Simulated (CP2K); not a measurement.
**CH4OSi (SMILES CO[SiH]): HF-D4/ccGRB-D (core potential, admm exchange DEFAULT, admm type ADMMS, ngrids 4)**

Aim: the vertical ionisation energy of CH4OSi at HF-D4/ccGRB-D (core potential, admm exchange DEFAULT, admm type ADMMS, ngrids 4), from 2 runs. 

Program for the calculation: CP2K 2026.2.

3 further runs of the same task are left out: 1 that didn't finish, 2 set aside as unsound or not needed. Runs told in other sessions of the task aren't counted.

## Step 1: The system as given

CH4OSi has 7 atoms, charge 0, and is taken as a singlet. As SMILES, `CO[SiH]`. The coordinates come from a PBE0-D4/def2-TZVP relaxation. This is one conformer, not always the lowest.

Bond lengths: C1–O2 1.410 Å, O2–Si3 1.639 Å, C1–H4 1.093 Å, C1–H5 1.095 Å, C1–H6 1.092 Å, Si3–H7 1.552 Å. Angles: C1–O2–Si3 130.6°, O2–C1–H4 109.2°, O2–C1–H5 111.0°, O2–C1–H6 109.2°, O2–Si3–H7 97.2°, H4–C1–H5 109.4°, H4–C1–H6 108.5°, H5–C1–H6 109.5°.

## Step 2: Energy and gradient at HF-D4/ccGRB-D (core potential, admm exchange DEFAULT, admm type ADMMS, ngrids 4)

Contents of molecule.pdb:

```
HETATM    1 C    MOL A   1      -0.512   0.486  -0.338  1.00  0.00           C
HETATM    2 O    MOL A   1      -0.443  -0.446   0.718  1.00  0.00           O
HETATM    3 Si   MOL A   1       0.797  -1.387   1.230  1.00  0.00          SI
HETATM    4 H    MOL A   1      -1.296   0.181  -1.036  1.00  0.00           H
HETATM    5 H    MOL A   1       0.444   0.548  -0.869  1.00  0.00           H
HETATM    6 H    MOL A   1      -0.769   1.468   0.065  1.00  0.00           H
HETATM    7 H    MOL A   1       1.842  -0.916   0.184  1.00  0.00           H
END
```

Contents of gas.inp:

```
&GLOBAL
  PROJECT_NAME gas
  RUN_TYPE ENERGY_FORCE
  PRINT_LEVEL MEDIUM
&END GLOBAL
&FORCE_EVAL
  METHOD QUICKSTEP
  &DFT
    BASIS_SET_FILE_NAME BASIS_ccGRB_UZH
    BASIS_SET_FILE_NAME BASIS_ADMM_UZH
    POTENTIAL_FILE_NAME POTENTIAL_UZH
    &QS
      METHOD GPW
      EPS_DEFAULT 1.0E-10
    &END QS
    &MGRID
      CUTOFF 400
      REL_CUTOFF 40
      NGRIDS 4
    &END MGRID
    &POISSON
      PERIODIC NONE
      POISSON_SOLVER MULTIPOLE
    &END POISSON
    &SCF
      SCF_GUESS ATOMIC
      EPS_SCF 1.0E-06
      MAX_SCF 100
      ADDED_MOS 10
      &DIAGONALIZATION
        ALGORITHM STANDARD
      &END DIAGONALIZATION
      &MIXING
        METHOD DIRECT_P_MIXING
        ALPHA 0.4
      &END MIXING
    &END SCF
    &XC
      &XC_FUNCTIONAL NONE
      &END XC_FUNCTIONAL
      &HF
        FRACTION 1
        &SCREENING
          EPS_SCHWARZ 1.0E-09
        &END SCREENING
        &MEMORY
          MAX_MEMORY 1050
        &END MEMORY
      &END HF
      &VDW_POTENTIAL
        POTENTIAL_TYPE PAIR_POTENTIAL
        &PAIR_POTENTIAL
          TYPE DFTD4
          REFERENCE_FUNCTIONAL HF
        &END PAIR_POTENTIAL
      &END VDW_POTENTIAL
    &END XC
    &AUXILIARY_DENSITY_MATRIX_METHOD
      ADMM_TYPE ADMMS
      EXCH_CORRECTION_FUNC DEFAULT
    &END AUXILIARY_DENSITY_MATRIX_METHOD
    &PRINT
      &MOMENTS
        PERIODIC F
        REFERENCE COM
        MAX_MOMENT 1
      &END MOMENTS
      &MO ON
        ENERGIES T
        OCCUPATION_NUMBERS T
        NDIGITS 6
        &EACH
          QS_SCF 0
        &END EACH
        ADD_LAST NUMERIC
      &END MO
      &HIRSHFELD OFF
      &END HIRSHFELD
    &END PRINT
  &END DFT
  &SUBSYS
    &CELL
      ABC 10.1 9.9 9.3
      PERIODIC NONE
    &END CELL
    &TOPOLOGY
      COORD_FILE_NAME molecule.pdb
      COORD_FILE_FORMAT PDB
      CONN_FILE_FORMAT OFF
      &CENTER_COORDINATES
      &END CENTER_COORDINATES
    &END TOPOLOGY
    &KIND C
      BASIS_SET ORB ccGRB-D-q4
      BASIS_SET AUX_FIT admm-dzp-q4
      POTENTIAL GTH-SCAN-q4
    &END KIND
    &KIND O
      BASIS_SET ORB ccGRB-D-q6
      BASIS_SET AUX_FIT admm-dzp-q6
      POTENTIAL GTH-SCAN-q6
    &END KIND
    &KIND Si
      BASIS_SET ORB ccGRB-D-q4
      BASIS_SET AUX_FIT admm-dzp-q4
      POTENTIAL GTH-SCAN-q4
    &END KIND
    &KIND H
      BASIS_SET ORB ccGRB-D-q1
      BASIS_SET AUX_FIT admm-dzp-q1
      POTENTIAL GTH-SCAN-q1
    &END KIND
  &END SUBSYS
  &PRINT
    &FORCES ON
    &END FORCES
  &END PRINT
&END FORCE_EVAL
```

On the command line:

```sh
$ OMP_NUM_THREADS=1 cp2k.psmp -i gas.inp -o gas.out
```

What it wrote:

```text
CP2K| version string:                                       CP2K version 2026.2
[...]
 GLOBAL| Method name                                                        CP2K
[...]
 GLOBAL| Run type                                                   ENERGY_FORCE
[...]
 DFT| Spin restricted Kohn-Sham (RKS) calculation                            RKS
 DFT| Multiplicity                                                             1
[...]
 DFT| Charge                                                                   0
[...]
 QS| Method:                                                                 GPW
[...]
 QS| Density cutoff [a.u.]:                                                200.0
[...]
 QS| Relative density cutoff [a.u.]:                                        20.0
[...]
                             - Atoms:                                          7
[...]
                             - Spherical basis functions:                     59
[...]
 Number of electrons:                                                         18
[...]
     1 P_Mix/Diag. 0.40E+00    2.7     1.09642807       -24.4083954188 -2.44E+01
[...]
    19 DIIS/Diag.  0.25E-06    2.1     0.00000068       -27.1871139612 -2.16E-12
  *** SCF run converged in    19 steps ***
[...]
  Overlap energy of the core charge distribution:               0.00000071085573
  Self energy of the core charge distribution:                -71.57798595583510
  Core Hamiltonian energy:                                     19.80057966980064
  Hartree energy:                                              31.66655765181066
  Exchange-correlation energy:                                  0.03596172293940
  Hartree-Fock Exchange energy:                                -7.09660640126279
  Dispersion energy:                                           -0.01562135946192
  Total energy:                                               -27.18711396115338
[...]
                     Mulliken Population Analysis
 #  Atom  Element  Kind  Atomic population                           Net charge
       1     C        1          3.928542                              0.071458
       2     O        2          6.411651                             -0.411651
       3     SI       3          3.684391                              0.315609
       4     H        4          0.936896                              0.063104
       5     H        4          0.949399                              0.050601
       6     H        4          0.937197                              0.062803
       7     H        4          1.151922                             -0.151922
 # Total charge                             18.000000                  0.000000
[...]
  Dipole moment [Debye]
    X=  0.2156146E+00 Y=  0.1272672E+01 Z= -0.1589826E+01  Total=      2.0478602
  Decoupling Energy:                                               0.0001821531
 ENERGY| Total FORCE_EVAL ( QS ) energy [hartree]            -27.187113961153475
 FORCES| Atomic forces [hartree/bohr]
 FORCES|   Atom     x               y               z               |f|
 FORCES|      1  1.69727477E-03 -4.65187317E-04 -1.52375649E-03   2.32786914E-03
 FORCES|      2 -8.58657743E-03 -4.32186950E-03  8.28266803E-03   1.26889896E-02
 FORCES|      3  1.65530259E-02  3.99891427E-03 -1.25617109E-02   2.11610624E-02
 FORCES|      4  6.75488892E-04  1.38369614E-03 -2.21724093E-03   2.69945506E-03
 FORCES|      5  1.34250381E-03 -1.22293919E-03  9.23771755E-04   2.03746190E-03
 FORCES|      6  6.46815456E-04  2.28565028E-03 -1.68463642E-03   2.91214136E-03
 FORCES|      7 -1.06349880E-02 -2.79079710E-03  8.32244203E-03   1.37896541E-02
 FORCES| Sum     1.69354336E-03 -1.13253241E-03 -4.58462909E-04
 FORCES| Total atomic force                                       2.08827848E-03
[...]
```

It took 44 s on 1 thread of Arm Neoverse V2, shared host; peak memory 0.89 GiB.

## Step 3: The doublet cation, same level

molecule.pdb is that of step 2.

Contents of run.inp:

```
&GLOBAL
 PROJECT_NAME run
 RUN_TYPE ENERGY_FORCE
 PRINT_LEVEL MEDIUM
&END GLOBAL

&FORCE_EVAL
 METHOD QS
 &DFT
  BASIS_SET_FILE_NAME BASIS_ccGRB_UZH
  BASIS_SET_FILE_NAME BASIS_ADMM_UZH
  POTENTIAL_FILE_NAME POTENTIAL_UZH
  CHARGE 1
  MULTIPLICITY 2
  UKS T
  &QS
   METHOD GPW
   EPS_DEFAULT 1.0E-10
  &END QS
  &MGRID
   CUTOFF 400
   REL_CUTOFF 40
   NGRIDS 4
  &END MGRID
  &POISSON
   PERIODIC NONE
   POISSON_SOLVER MULTIPOLE
  &END POISSON
  &SCF
   SCF_GUESS ATOMIC
   EPS_SCF 1.0E-06
   MAX_SCF 60
   ADDED_MOS 3
   &DIAGONALIZATION
    ALGORITHM STANDARD
   &END DIAGONALIZATION
   &MIXING
    METHOD DIRECT_P_MIXING
    ALPHA 0.4
   &END MIXING
  &END SCF
  &XC
   &XC_FUNCTIONAL NONE
   &END XC_FUNCTIONAL
   &HF
    FRACTION 1
    &SCREENING
     EPS_SCHWARZ 1.0E-09
     SCREEN_ON_INITIAL_P F
    &END SCREENING
    &INTERACTION_POTENTIAL
     POTENTIAL_TYPE COULOMB
    &END INTERACTION_POTENTIAL
    &MEMORY
     MAX_MEMORY 1050
    &END MEMORY
   &END HF
   &VDW_POTENTIAL
    POTENTIAL_TYPE PAIR_POTENTIAL
    &PAIR_POTENTIAL
     TYPE DFTD4
     REFERENCE_FUNCTIONAL HF
    &END PAIR_POTENTIAL
   &END VDW_POTENTIAL
  &END XC
  &AUXILIARY_DENSITY_MATRIX_METHOD
   ADMM_TYPE ADMMS
   EXCH_CORRECTION_FUNC DEFAULT
  &END AUXILIARY_DENSITY_MATRIX_METHOD
  &PRINT
   &MOMENTS
    PERIODIC F
    REFERENCE COM
    MAX_MOMENT 1
   &END MOMENTS
   &MO ON
    ENERGIES T
    OCCUPATION_NUMBERS T
    NDIGITS 6
    &EACH
     QS_SCF 0
    &END EACH
    ADD_LAST NUMERIC
   &END MO
   &HIRSHFELD OFF
   &END HIRSHFELD
  &END PRINT
 &END DFT
 &SUBSYS
  &CELL
   ABC [angstrom] 10.1 9.9 9.3
   PERIODIC NONE
  &END CELL
  &TOPOLOGY
   COORD_FILE_NAME molecule.pdb
   COORD_FILE_FORMAT PDB
   CONN_FILE_FORMAT OFF
   &CENTER_COORDINATES
   &END CENTER_COORDINATES
  &END TOPOLOGY
  &KIND C
   BASIS_SET ORB ccGRB-D-q4
   BASIS_SET AUX_FIT admm-dzp-q4
   POTENTIAL GTH-SCAN-q4
  &END KIND
  &KIND O
   BASIS_SET ORB ccGRB-D-q6
   BASIS_SET AUX_FIT admm-dzp-q6
   POTENTIAL GTH-SCAN-q6
  &END KIND
  &KIND Si
   BASIS_SET ORB ccGRB-D-q4
   BASIS_SET AUX_FIT admm-dzp-q4
   POTENTIAL GTH-SCAN-q4
  &END KIND
  &KIND H
   BASIS_SET ORB ccGRB-D-q1
   BASIS_SET AUX_FIT admm-dzp-q1
   POTENTIAL GTH-SCAN-q1
  &END KIND
 &END SUBSYS
 &PRINT
  &FORCES ON
  &END FORCES
 &END PRINT
&END FORCE_EVAL
```

On the command line:

```sh
$ OMP_NUM_THREADS=1 cp2k.psmp run.inp > run.out
```

What it wrote, shortened:

```text
CP2K| version string:                                       CP2K version 2026.2
[...]
 GLOBAL| Method name                                                        CP2K
[...]
 GLOBAL| Run type                                                   ENERGY_FORCE
[...]
 DFT| Spin unrestricted (spin-polarized) Kohn-Sham calculation               UKS
 DFT| Multiplicity                                                             2
[...]
 DFT| Charge                                                                   1
[...]
 QS| Method:                                                                 GPW
[...]
 QS| Density cutoff [a.u.]:                                                200.0
[...]
 QS| Relative density cutoff [a.u.]:                                        20.0
[...]
                             - Atoms:                                          7
[...]
                             - Spherical basis functions:                     59
[...]
 Number of electrons:                                                          9
[...]
     1 P_Mix/Diag. 0.40E+00    5.9     0.60038707       -23.9183653526 -2.39E+01
[...]
    28 DIIS/Diag.  0.28E-06    5.3     0.00000063       -26.8818996751 -2.41E-12
  *** SCF run converged in    28 steps ***
[...]
  Overlap energy of the core charge distribution:               0.00000071085573
  Self energy of the core charge distribution:                -71.57798595583510
  Core Hamiltonian energy:                                     19.46061576886821
  Hartree energy:                                              32.06007613787052
  Exchange-correlation energy:                                  0.04715715865288
  Hartree-Fock Exchange energy:                                -6.85933698957302
  Dispersion energy:                                           -0.01242650594104
  Total energy:                                               -26.88189967510182
[...]
  Ideal and single determinant S**2 :                    0.750000       0.774636
[...]
                     Mulliken Population Analysis
 #  Atom  Element  Kind  Atomic population (alpha,beta) Net charge  Spin moment
[...]
  Dipole moment [Debye]
    X=  0.3072696E+01 Y= -0.1913611E+01 Z=  0.7831677E+00  Total=      3.7036091
  Decoupling Energy:                                               0.0880942248
 ENERGY| Total FORCE_EVAL ( QS ) energy [hartree]            -26.881899675101064
[...]
```

Wall time 2.6 min (1 thread of Arm Neoverse V2, shared host); peak memory 1.2 GiB.

## Step 4: Outcome

Level: HF-D4/ccGRB-D (core potential, admm exchange DEFAULT, admm type ADMMS, ngrids 4).

| quantity | value |
| --- | --- |
| singlet CH4OSi: total energy | -27.18711 Eh |
| singlet CH4OSi: dipole moment | 2.05 D |
| singlet CH4OSi: HOMO energy | -9.30 eV |
| singlet CH4OSi: LUMO energy | 1.06 eV |
| singlet CH4OSi: HOMO–LUMO gap | 10.37 eV |
| singlet CH4OSi: dispersion energy | -41.01 kJ/mol |
| singlet CH4OSi: largest force on an atom | 1.088 eV/Å |
| doublet cation: total energy | -26.88190 Eh |
| doublet cation: HOMO energy (highest over α and β) | -18.16 eV |
| doublet cation: LUMO energy (lowest over α and β) | -7.19 eV |
| doublet cation: dispersion energy | -32.63 kJ/mol |
| doublet cation: ⟨S²⟩ | 0.775 |
| doublet cation: largest force on an atom | 4.407 eV/Å |
| vertical ionisation energy (to the doublet cation) | 8.305 eV |

The vertical ionisation energy comes to 8.31 eV (801 kJ/mol). The largest force (singlet CH4OSi) is 1.09 eV/Å: the shape isn't a stationary point for this species at this level. The negative HOMO energy of the first species, 9.30 eV, lies 1.00 eV above that difference.
